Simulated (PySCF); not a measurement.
Simulated absorption spectrum

Species: C₄H₆O.
Cartesian coordinates in Å at the PBE0-D3(BJ)/def2-SVP level; atoms count from 1:
```xyz
11
C4H6O angstrom
C      1.6879    0.0587   -0.4076
O      0.6537   -0.7287    0.0981
C     -0.6049   -0.3252   -0.3349
C     -1.7531   -0.5522    0.5601
C     -1.3794    0.6908    0.4310
H      1.7004    0.0712   -1.5157
H      1.6221    1.1090   -0.0598
H      2.6398   -0.3643   -0.0565
H     -0.7056   -0.4025   -1.4337
H     -2.4086   -1.2938    1.0117
H     -1.5073    1.7364    0.7022
```

Computed, not measured: PySCF, TDDFT PBE0/def2-SVPD, vertical, gas phase, core orbitals frozen in the response.

Broadening: Gaussians 0.25 eV wide at half height, area fixed by f = 4.319×10⁻⁹ ∫ε dν̃. The cross-section is σ = 3.8235×10⁻²¹ ε cm², given in Mb (10⁻¹⁸ cm²). The width is an assumption, not a result. The curve ends short of the highest state used, and states not computed would add to its high-energy end.

```
λ (nm)  σ (Mb)
 164.0    6.02
 166.1    1.17
 168.2    1.35
 170.3    7.54
 172.3   20.89
 174.4   31.07
 176.5   24.30
 178.6   10.48
 180.6    2.91
 182.7    1.09
 184.8    2.37
 186.9    4.76
 188.9    5.87
 191.0    4.62
 193.1    2.33
 195.2    0.78
 197.2    0.19
 199.3    0.03
 201.4    0.00
 203.5    0.00
 205.6    0.00
 207.6    0.00
 209.7    0.01
 211.8    0.05
 213.9    0.16
 215.9    0.33
 218.0    0.55
 220.1    0.69
 222.2    0.67
 224.2    0.52
 226.3    0.31
 228.4    0.15
 230.5    0.06
 232.5    0.02
 234.6    0.01
 236.7    0.00
```

(1) Where are the band maxima, and which computed states make them?

(2) Coming from long wavelengths, where does ε first pass 100 L mol⁻¹ cm⁻¹?

(3) On this curve, what absorbance would a 10⁻³ mol/L sample give at 193 nm over a 1 cm path?

## Answers

(1) 221 nm (5.61 eV), ε about 180, made up of S1 (100%); 189 nm (6.56 eV), ε about 1500, made up of S2 (100%); 175 nm (7.10 eV), ε about 8200, made up of S3 (28%) and S4 (72%) (ε in L mol⁻¹ cm⁻¹; maxima over ε = 5, shares over 10%). At its high-energy end, 7.56 eV, the curve is still rising (ε about 1600, from S5 and S6). The states used: S1 5.61 eV (f 0.0017); S2 6.56 eV (f 0.014); S3 7.08 eV (f 0.022); S4 7.11 eV (f 0.054); S5 7.70 eV (f 0.019); S6 7.74 eV (f 0.025); S7 7.82 eV (f 0.013); S8 8.04 eV (f 0.0010); S9 8.12 eV (f 0.024); S10 8.16 eV (f 0.027).

(2) At about 226 nm (5.50 eV), 0.12 eV below S1.

(3) 193 nm is 6.424 eV, where ε is about 640 L mol⁻¹ cm⁻¹, so A = ε c l ≈ 0.64 (Beer–Lambert, with the gas-phase spectrum and the assumed width).

All these states lie below the vertical ionisation energy of 9.47 eV (ΔSCF).

One conformer stands for the species.

Run time: the TDDFT PBE0/def2-SVPD run behind this (11 atoms in its input) took 62 s on one thread (processor not recorded).
